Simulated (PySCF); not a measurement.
# C₄H₄F₂: core binding energies at several levels of theory

How much do the core binding energies of C₄H₄F₂ (`FCC#CCF`) depend on the level of theory, and what does each level cost?

Computed with PySCF 2.14.0, with density-fitted response routines of our own, on a single molecule in the gas phase. Atoms are numbered from 0 throughout.

### Step 1. The molecule as given

10 atoms, charge 0, multiplicity 1; geometry from: GFN2-xTB. The atoms were then displaced at random by about 0.01 Å, so the start is not that level's minimum.

Bonds of the start (Å): F0–C1 1.38, C1–C2 1.43, C2–C3 1.25, C3–C4 1.41, C4–F5 1.36, C1–H6 1.09, C1–H7 1.10, C4–H8 1.12, C4–H9 1.10.

### Step 2. Geometry optimisation at PBE0-D3(BJ)/def2-SVP

The job: settings as JSON, then the geometry in Å.

```
{"job": {"xc": "PBE0", "basis": "def2-SVP", "d3": "d3bj", "grid": 1, "shake": 0.01, "kind": "geom"}, "charge": 0, "multiplicity": 1}
F     -2.549830    -0.841320     0.809950
C     -2.042370    -0.036790    -0.194490
C     -0.614590     0.035200    -0.097300
C      0.625600     0.072630     0.078570
C      2.032990     0.092860     0.179440
F      2.625260    -0.559230    -0.862300
H     -2.320160    -0.486930    -1.147360
H     -2.468000     0.969730    -0.093460
H      2.357180    -0.396320     1.130010
H      2.404350     1.129250     0.175890
```

On the command line:

```console
OMP_NUM_THREADS=1 python probes_run.py task.json out
```

This one command runs all jobs of the session in turn.

Output:

```text
step   0  E = -353.77944262  max force = 0.109031
step   1  E = -353.78260054  max force = 0.016276
step   2  E = -353.78386111  max force = 0.011307
step   3  E = -353.78531704  max force = 0.004745
step   4  E = -353.78549776  max force = 0.001001
step   5  E = -353.78553241  max force = 0.000386
step   6  E = -353.78554482  max force = 0.000430
optimisation converged
```

Run time: 22 s. Hardware: 1 thread of Arm Neoverse V1, shared host; peak memory 0.41 GiB.

Relaxation path:

```
step  energy from step 0 (eV)  largest force component (eV/Å)
   0                   0.0000                          5.6066
   1                  -0.0859                          0.8369
   2                  -0.1202                          0.5814
   3                  -0.1599                          0.2440
   4                  -0.1648                          0.0515
   5                  -0.1657                          0.0198
   6                  -0.1660                          0.0221
```

Distances of close pairs at the start and the end, largest changes first:

```csv
bond,before (Å),after (Å),change (Å)
C3–C4,1.411,1.456,+0.045
C2–C3,1.253,1.212,-0.042
C1–C2,1.433,1.456,+0.023
C1–H6,1.090,1.104,+0.015
F0–C1,1.383,1.369,-0.014
C4–H8,1.117,1.104,-0.013
C1–H7,1.097,1.104,+0.007
C4–F5,1.364,1.369,+0.005
```

The final coordinates are the input of the step that follows.

```
                         at the end point                 value
  point group (found at 0.08 Å tolerance)                    C2
rotational constants (GHz, main isotopes)  15.973, 1.177, 1.170
                        dipole moment (D)                  1.83
```

### Step 3. Core holes by ΔSCF: SCAN, X2C

The job: settings as JSON, then the geometry in Å.

```
{"job": {"kind": "xps"}, "charge": 0, "multiplicity": 1}
F     -2.549090    -0.879535     0.983777
C     -2.054905    -0.085531    -0.016483
C     -0.600649    -0.020937    -0.003912
C      0.609223     0.042541    -0.000332
C      2.062524     0.127881     0.014201
F      2.631757    -0.521968    -1.047778
H     -2.394387    -0.484656    -0.988713
H     -2.473166     0.929924     0.099194
H      2.445289    -0.315714     0.950263
H      2.373950     1.186927    -0.011986
```

With the program's defaults for keys left out, this is: delta-SCF UKS SCAN, pcX-2 on the ionised atom, pcseg-1 elsewhere, spin-free X2C.

Output:

```text
ground state, core basis on atom 0 (F), 135 functions
  cycle   1  E = -354.44366014  |g| = 6.88e-01
  cycle   2  E = -354.33204536  |g| = 1.12e+00
  cycle   3  E = -354.51861925  |g| = 1.17e-01
  cycle   4  E = -354.52128305  |g| = 3.67e-02
  cycle   5  E = -354.52162294  |g| = 1.08e-02
  cycle   6  E = -354.52162985  |g| = 8.71e-03
  cycle   7  E = -354.52164891  |g| = 2.94e-03
  cycle   8  E = -354.52165205  |g| = 6.81e-04
  cycle   9  E = -354.52165013  |g| = 2.82e-04
  E(ground) = -354.52428070 Eh
hole in F 1s of atom 0
  cycle   1  E = -328.16943811  |g| = 2.58e+00
  cycle   2  E = -327.12118562  |g| = 2.49e+00
  cycle   3  E = -328.45018017  |g| = 1.04e+00
  cycle   4  E = -328.79671904  |g| = 7.03e-01
  cycle   5  E = -329.01887184  |g| = 2.88e-01
  cycle   6  E = -329.05812336  |g| = 8.39e-02
  cycle   7  E = -329.06023183  |g| = 3.23e-02
  cycle   8  E = -329.06063068  |g| = 5.04e-03
  cycle   9  E = -329.06064098  |g| = 2.45e-03
  cycle  10  E = -329.06064379  |g| = 8.98e-04
  cycle  11  E = -329.06064528  |g| = 4.10e-04
  E(ion) = -329.06899970 Eh   <S^2> = 0.7581   hole on atom = 1.000   binding energy = 692.673 eV
ground state, core basis on atom 1 (C), 135 functions
  cycle   1  E = -354.47995820  |g| = 8.76e-02
  cycle   2  E = -354.47839725  |g| = 1.18e-01
  cycle   3  E = -354.48051580  |g| = 2.67e-02
  cycle   4  E = -354.48047284  |g| = 2.73e-02
  cycle   5  E = -354.48066767  |g| = 2.32e-03
  cycle   6  E = -354.48067012  |g| = 3.03e-04
  E(ground) = -354.48064041 Eh
hole in C 1s of atom 1
  cycle   1  E = -343.12290865  |g| = 1.50e+00
  cycle   2  E = -339.15189729  |g| = 2.91e+00
  cycle   3  E = -343.01822158  |g| = 1.17e+00
  cycle   4  E = -343.57257358  |g| = 4.77e-01
  cycle   5  E = -343.61294421  |g| = 3.43e-01
  cycle   6  E = -343.65915768  |g| = 1.43e-01
  cycle   7  E = -343.66850813  |g| = 2.44e-02
  cycle   8  E = -343.66871579  |g| = 1.09e-02
  cycle   9  E = -343.66876505  |g| = 5.78e-03
  cycle  10  E = -343.66878889  |g| = 2.25e-03
  cycle  11  E = -343.66880038  |g| = 1.25e-03
  cycle  12  E = -343.66880646  |g| = 7.70e-04
  cycle  13  E = -343.66880878  |g| = 5.63e-04
  cycle  14  E = -343.66880963  |g| = 3.65e-04
  E(ion) = -343.66941292 Eh   <S^2> = 0.7738   hole on atom = 1.000   binding energy = 294.188 eV
ground state, core basis on atom 2 (C), 135 functions
  cycle   1  E = -354.48108648  |g| = 6.09e-02
  cycle   2  E = -354.48059854  |g| = 5.14e-02
  cycle   3  E = -354.48039144  |g| = 5.77e-02
  cycle   4  E = -354.48121280  |g| = 1.09e-02
  cycle   5  E = -354.48123988  |g| = 1.49e-03
  cycle   6  E = -354.48124129  |g| = 3.90e-04
  E(ground) = -354.48313223 Eh
hole in C 1s of atom 2
  cycle   1  E = -343.21430747  |g| = 1.51e+00
  cycle   2  E = -341.79169278  |g| = 2.18e+00
  cycle   3  E = -343.57466718  |g| = 6.91e-01
  cycle   4  E = -343.72808388  |g| = 3.62e-01
  cycle   5  E = -343.77667670  |g| = 1.33e-01
  cycle   6  E = -343.78497545  |g| = 6.33e-02
  cycle   7  E = -343.78667747  |g| = 1.87e-02
  cycle   8  E = -343.78699210  |g| = 9.53e-03
  cycle   9  E = -343.78717855  |g| = 5.90e-03
  cycle  10  E = -343.78730218  |g| = 3.67e-03
  cycle  11  E = -343.78731499  |g| = 2.62e-03
  cycle  12  E = -343.78731920  |g| = 7.26e-04
  cycle  13  E = -343.78732017  |g| = 3.12e-04
  E(ion) = -343.78815313 Eh   <S^2> = 0.8417   hole on atom = 1.000   binding energy = 291.025 eV
```

Run time: 13 s. Hardware: 1 thread of Arm Neoverse V1, shared host; peak memory 0.43 GiB.

Binding energies by hole, beside the orbital energy of the ground state; the difference holds orbital relaxation and, for a density functional, its self-interaction error:

```csv
hole,stands for,environment,ΔSCF (eV),−ε (eV),⟨S²⟩
F1s on F0,"F0, F5",fluorine on an sp3 carbon,692.67,666.7,0.758
C1s on C1,"C1, C4",propargylic sp3 CH2 bonded to F,294.19,276.7,0.774
C1s on C2,"C2, C3",alkyne carbon,291.03,274.2,0.842
```

Each hole run stands for the others of its class of like atoms.

### Step 4. X-ray photoelectron lines: B3LYP, X2C

Same as in step 3 but for these lines:

```diff
@@ -1,2 +1,2 @@
-{"job": {"kind": "xps"}, "charge": 0, "multiplicity": 1}
+{"job": {"kind": "xps", "xc": "B3LYP"}, "charge": 0, "multiplicity": 1}
 F     -2.549090    -0.879535     0.983777
```

Level: delta-SCF UKS B3LYP, pcX-2 on the ionised atom, pcseg-1 elsewhere, spin-free X2C.

Output:

```text
ground state, core basis on atom 0 (F), 135 functions
  cycle   1  E = -354.58475883  |g| = 6.72e-01
  cycle   2  E = -354.50213911  |g| = 1.02e+00
  cycle   3  E = -354.65924720  |g| = 7.70e-02
  cycle   4  E = -354.66024440  |g| = 3.17e-02
  cycle   5  E = -354.66047951  |g| = 6.21e-03
  cycle   6  E = -354.66048683  |g| = 2.75e-03
  cycle   7  E = -354.66048900  |g| = 7.49e-04
  cycle   8  E = -354.66048776  |g| = 3.56e-04
  E(ground) = -354.66050909 Eh
hole in F 1s of atom 0
  cycle   1  E = -328.31727986  |g| = 2.59e+00
  cycle   2  E = -327.86066551  |g| = 2.33e+00
  cycle   3  E = -328.96865396  |g| = 6.98e-01
  cycle   4  E = -329.03762589  |g| = 5.74e-01
  cycle   5  E = -329.20408166  |g| = 1.54e-01
  cycle   6  E = -329.21510398  |g| = 4.11e-02
  cycle   7  E = -329.21586199  |g| = 5.64e-03
  cycle   8  E = -329.21587578  |g| = 2.07e-03
  cycle   9  E = -329.21587733  |g| = 5.81e-04
  cycle  10  E = -329.21587789  |g| = 2.95e-04
  E(ion) = -329.21586985 Eh   <S^2> = 0.7554   hole on atom = 1.000   binding energy = 692.384 eV
ground state, core basis on atom 1 (C), 135 functions
  cycle   1  E = -354.61245731  |g| = 6.70e-02
  cycle   2  E = -354.61163970  |g| = 8.72e-02
  cycle   3  E = -354.61285945  |g| = 1.85e-02
  cycle   4  E = -354.61286426  |g| = 1.73e-02
  cycle   5  E = -354.61293826  |g| = 1.07e-03
  cycle   6  E = -354.61293898  |g| = 1.20e-04
  E(ground) = -354.61289295 Eh
hole in C 1s of atom 1
  cycle   1  E = -343.25965418  |g| = 1.50e+00
  cycle   2  E = -340.24617234  |g| = 2.65e+00
  cycle   3  E = -343.38025549  |g| = 9.57e-01
  cycle   4  E = -343.72734538  |g| = 4.21e-01
  cycle   5  E = -343.77632375  |g| = 2.19e-01
  cycle   6  E = -343.79473972  |g| = 1.04e-01
  cycle   7  E = -343.79928833  |g| = 1.76e-02
  cycle   8  E = -343.79939491  |g| = 5.91e-03
  cycle   9  E = -343.79941024  |g| = 2.39e-03
  cycle  10  E = -343.79941286  |g| = 7.93e-04
  cycle  11  E = -343.79941403  |g| = 3.23e-04
  E(ion) = -343.79939285 Eh   <S^2> = 0.7606   hole on atom = 1.000   binding energy = 294.250 eV
ground state, core basis on atom 2 (C), 135 functions
  cycle   1  E = -354.61413899  |g| = 4.69e-02
  cycle   2  E = -354.61400942  |g| = 3.39e-02
  cycle   3  E = -354.61408146  |g| = 2.71e-02
  cycle   4  E = -354.61422839  |g| = 1.03e-02
  cycle   5  E = -354.61425317  |g| = 1.03e-03
  cycle   6  E = -354.61425520  |g| = 1.65e-04
  E(ground) = -354.61432138 Eh
hole in C 1s of atom 2
  cycle   1  E = -343.35129589  |g| = 1.52e+00
  cycle   2  E = -342.37178412  |g| = 2.00e+00
  cycle   3  E = -343.74144310  |g| = 6.25e-01
  cycle   4  E = -343.86289193  |g| = 3.17e-01
  cycle   5  E = -343.90992432  |g| = 7.65e-02
  cycle   6  E = -343.91251632  |g| = 2.39e-02
  cycle   7  E = -343.91274283  |g| = 7.38e-03
  cycle   8  E = -343.91280234  |g| = 3.88e-03
  cycle   9  E = -343.91284020  |g| = 1.87e-03
  cycle  10  E = -343.91285454  |g| = 8.77e-04
  cycle  11  E = -343.91285551  |g| = 3.58e-04
  E(ion) = -343.91290003 Eh   <S^2> = 0.7825   hole on atom = 1.000   binding energy = 291.201 eV
```

Run time: 15 s. Hardware: 1 thread of Arm Neoverse V1, shared host; peak memory 0.49 GiB.

The holes in one table. −ε is the ground-state orbital energy:

```csv
hole,stands for,environment,ΔSCF (eV),−ε (eV),⟨S²⟩
F1s on F0,"F0, F5",fluorine on an sp3 carbon,692.38,672.1,0.755
C1s on C1,"C1, C4",propargylic sp3 CH2 bonded to F,294.25,280.0,0.761
C1s on C2,"C2, C3",alkyne carbon,291.20,277.6,0.782
```

Each hole run stands for the others of its class of like atoms.

### Step 5. Core-electron binding energies: PBE0, X2C

Same as in step 4 but for these lines:

```diff
@@ -1,2 +1,2 @@
-{"job": {"kind": "xps", "xc": "B3LYP"}, "charge": 0, "multiplicity": 1}
+{"job": {"kind": "xps", "xc": "PBE0"}, "charge": 0, "multiplicity": 1}
 F     -2.549090    -0.879535     0.983777
```

With the program's defaults for keys left out, this is: delta-SCF UKS PBE0, pcX-2 on the ionised atom, pcseg-1 elsewhere, spin-free X2C.

Output:

```text
ground state, core basis on atom 0 (F), 135 functions
  cycle   1  E = -354.20109904  |g| = 6.37e-01
  cycle   2  E = -354.14566262  |g| = 9.01e-01
  cycle   3  E = -354.27028774  |g| = 6.41e-02
  cycle   4  E = -354.27092582  |g| = 2.80e-02
  cycle   5  E = -354.27110697  |g| = 4.83e-03
  cycle   6  E = -354.27111205  |g| = 1.97e-03
  cycle   7  E = -354.27111109  |g| = 4.94e-04
  E(ground) = -354.27114825 Eh
hole in F 1s of atom 0
  cycle   1  E = -327.94573789  |g| = 2.59e+00
  cycle   2  E = -327.69830614  |g| = 2.18e+00
  cycle   3  E = -328.66771999  |g| = 6.03e-01
  cycle   4  E = -328.71206505  |g| = 5.02e-01
  cycle   5  E = -328.84033061  |g| = 1.18e-01
  cycle   6  E = -328.84680270  |g| = 3.14e-02
  cycle   7  E = -328.84725783  |g| = 3.87e-03
  cycle   8  E = -328.84726368  |g| = 1.45e-03
  cycle   9  E = -328.84726542  |g| = 3.20e-04
  E(ion) = -328.84726856 Eh   <S^2> = 0.7561   hole on atom = 1.000   binding energy = 691.819 eV
ground state, core basis on atom 1 (C), 135 functions
  cycle   1  E = -354.22318914  |g| = 8.69e-02
  cycle   2  E = -354.22231215  |g| = 9.80e-02
  cycle   3  E = -354.22379602  |g| = 2.11e-02
  cycle   4  E = -354.22381279  |g| = 1.74e-02
  cycle   5  E = -354.22388771  |g| = 5.42e-04
  cycle   6  E = -354.22388671  |g| = 1.37e-04
  E(ground) = -354.22380395 Eh
hole in C 1s of atom 1
  cycle   1  E = -342.89256158  |g| = 1.51e+00
  cycle   2  E = -340.74198992  |g| = 2.42e+00
  cycle   3  E = -343.14233292  |g| = 7.82e-01
  cycle   4  E = -343.36055328  |g| = 4.11e-01
  cycle   5  E = -343.41810108  |g| = 1.65e-01
  cycle   6  E = -343.42832429  |g| = 7.57e-02
  cycle   7  E = -343.43072356  |g| = 1.26e-02
  cycle   8  E = -343.43078809  |g| = 4.07e-03
  cycle   9  E = -343.43079926  |g| = 2.09e-03
  cycle  10  E = -343.43080242  |g| = 1.04e-03
  cycle  11  E = -343.43080358  |g| = 3.42e-04
  E(ion) = -343.43073765 Eh   <S^2> = 0.7642   hole on atom = 1.000   binding energy = 293.694 eV
ground state, core basis on atom 2 (C), 135 functions
  cycle   1  E = -354.22516202  |g| = 6.16e-02
  cycle   2  E = -354.22512016  |g| = 2.62e-02
  cycle   3  E = -354.22509136  |g| = 2.79e-02
  cycle   4  E = -354.22524835  |g| = 8.54e-03
  cycle   5  E = -354.22526745  |g| = 8.23e-04
  cycle   6  E = -354.22526809  |g| = 1.36e-04
  E(ground) = -354.22533726 Eh
hole in C 1s of atom 2
  cycle   1  E = -342.98157151  |g| = 1.52e+00
  cycle   2  E = -342.18675730  |g| = 1.88e+00
  cycle   3  E = -343.38757974  |g| = 6.00e-01
  cycle   4  E = -343.50674305  |g| = 2.71e-01
  cycle   5  E = -343.54120379  |g| = 6.40e-02
  cycle   6  E = -343.54304608  |g| = 2.03e-02
  cycle   7  E = -343.54326214  |g| = 7.69e-03
  cycle   8  E = -343.54336561  |g| = 4.75e-03
  cycle   9  E = -343.54344434  |g| = 2.36e-03
  cycle  10  E = -343.54346786  |g| = 8.07e-04
  cycle  11  E = -343.54346798  |g| = 3.85e-04
  E(ion) = -343.54350530 Eh   <S^2> = 0.7997   hole on atom = 1.000   binding energy = 290.667 eV
```

Wall time 15 s (1 thread of Arm Neoverse V1, shared host); peak memory 0.49 GiB.

The holes in one table. −ε is the ground-state orbital energy:

```
     hole  stands for                      environment  ΔSCF (eV)  −ε (eV)   ⟨S²⟩
F1s on F0      F0, F5        fluorine on an sp3 carbon     691.82    674.6  0.756
C1s on C1      C1, C4  propargylic sp3 CH2 bonded to F     293.69    281.4  0.764
C1s on C2      C2, C3                    alkyne carbon     290.67    279.0  0.800
```

Each hole run stands for the others of its class of like atoms.

### Step 6. Core holes by ΔSCF: PBE, X2C

Same as in step 5 but for these lines:

```diff
@@ -1,2 +1,2 @@
-{"job": {"kind": "xps", "xc": "PBE0"}, "charge": 0, "multiplicity": 1}
+{"job": {"kind": "xps", "xc": "PBE"}, "charge": 0, "multiplicity": 1}
 F     -2.549090    -0.879535     0.983777
```

Method: delta-SCF UKS PBE, pcX-2 on the ionised atom, pcseg-1 elsewhere, spin-free X2C.

Output:

```text
ground state, core basis on atom 0 (F), 135 functions
  cycle   1  E = -354.19240100  |g| = 6.46e-01
  cycle   2  E = -354.05904388  |g| = 1.15e+00
  cycle   3  E = -354.26202861  |g| = 1.35e-01
  cycle   4  E = -354.26554694  |g| = 4.27e-02
  cycle   5  E = -354.26599113  |g| = 1.21e-02
  cycle   6  E = -354.26600035  |g| = 9.96e-03
  cycle   7  E = -354.26602420  |g| = 3.05e-03
  cycle   8  E = -354.26602557  |g| = 4.58e-04
  E(ground) = -354.26605674 Eh
hole in F 1s of atom 0
  cycle   1  E = -327.94809285  |g| = 2.61e+00
  cycle   2  E = -326.16869292  |g| = 2.83e+00
  cycle   3  E = -327.80325746  |g| = 1.37e+00
  cycle   4  E = -328.53671929  |g| = 8.01e-01
  cycle   5  E = -328.73816739  |g| = 4.89e-01
  cycle   6  E = -328.84600666  |g| = 1.37e-01
  cycle   7  E = -328.85195447  |g| = 6.27e-02
  cycle   8  E = -328.85365526  |g| = 7.52e-03
  cycle   9  E = -328.85367885  |g| = 2.17e-03
  cycle  10  E = -328.85368158  |g| = 6.30e-04
  cycle  11  E = -328.85368140  |g| = 1.22e-04
  E(ion) = -328.85366061 Eh   <S^2> = 0.7551   hole on atom = 1.000   binding energy = 691.507 eV
ground state, core basis on atom 1 (C), 135 functions
  cycle   1  E = -354.21828052  |g| = 9.42e-02
  cycle   2  E = -354.21602764  |g| = 1.28e-01
  cycle   3  E = -354.21838775  |g| = 4.90e-02
  cycle   4  E = -354.21837464  |g| = 4.73e-02
  cycle   5  E = -354.21893279  |g| = 2.27e-03
  cycle   6  E = -354.21893251  |g| = 3.35e-04
  E(ground) = -354.21882040 Eh
hole in C 1s of atom 1
  cycle   1  E = -342.90558861  |g| = 1.52e+00
  cycle   2  E = -337.27743185  |g| = 3.58e+00
  cycle   3  E = -342.71199172  |g| = 1.26e+00
  cycle   4  E = -343.25181520  |g| = 6.59e-01
  cycle   5  E = -343.35409267  |g| = 4.68e-01
  cycle   6  E = -343.43611640  |g| = 1.43e-01
  cycle   7  E = -343.44674446  |g| = 2.82e-02
  cycle   8  E = -343.44698713  |g| = 1.34e-02
  cycle   9  E = -343.44704525  |g| = 5.17e-03
  cycle  10  E = -343.44705780  |g| = 9.45e-04
  cycle  11  E = -343.44705935  |g| = 2.27e-04
  E(ion) = -343.44696936 Eh   <S^2> = 0.7614   hole on atom = 1.000   binding energy = 293.117 eV
ground state, core basis on atom 2 (C), 135 functions
  cycle   1  E = -354.21966245  |g| = 7.76e-02
  cycle   2  E = -354.21917738  |g| = 5.57e-02
  cycle   3  E = -354.21875402  |g| = 6.73e-02
  cycle   4  E = -354.21964265  |g| = 2.83e-02
  cycle   5  E = -354.21982941  |g| = 2.41e-03
  cycle   6  E = -354.21983251  |g| = 4.47e-04
  E(ground) = -354.21989589 Eh
hole in C 1s of atom 2
  cycle   1  E = -342.99290283  |g| = 1.53e+00
  cycle   2  E = -340.68492159  |g| = 2.64e+00
  cycle   3  E = -343.36237708  |g| = 6.96e-01
  cycle   4  E = -343.49505989  |g| = 4.35e-01
  cycle   5  E = -343.53896060  |g| = 1.95e-01
  cycle   6  E = -343.55422389  |g| = 6.11e-02
  cycle   7  E = -343.55593155  |g| = 2.42e-02
  cycle   8  E = -343.55619984  |g| = 5.37e-03
  cycle   9  E = -343.55621784  |g| = 1.42e-03
  cycle  10  E = -343.55622132  |g| = 1.08e-03
  cycle  11  E = -343.55622227  |g| = 6.05e-04
  cycle  12  E = -343.55622250  |g| = 2.07e-04
  E(ion) = -343.55624396 Eh   <S^2> = 0.7791   hole on atom = 1.000   binding energy = 290.173 eV
```

Run time: 8.1 s. Hardware: 1 thread of Arm Neoverse V1, shared host; peak memory 0.49 GiB.

Binding energies by hole, beside the orbital energy of the ground state; the difference holds orbital relaxation and, for a density functional, its self-interaction error:

```csv
hole,stands for,environment,ΔSCF (eV),−ε (eV),⟨S²⟩
F1s on F0,"F0, F5",fluorine on an sp3 carbon,691.51,660.5,0.755
C1s on C1,"C1, C4",propargylic sp3 CH2 bonded to F,293.12,272.0,0.761
C1s on C2,"C2, C3",alkyne carbon,290.17,269.6,0.779
```

Each hole run stands for the others of its class of like atoms.

[end of part 1 of 2]
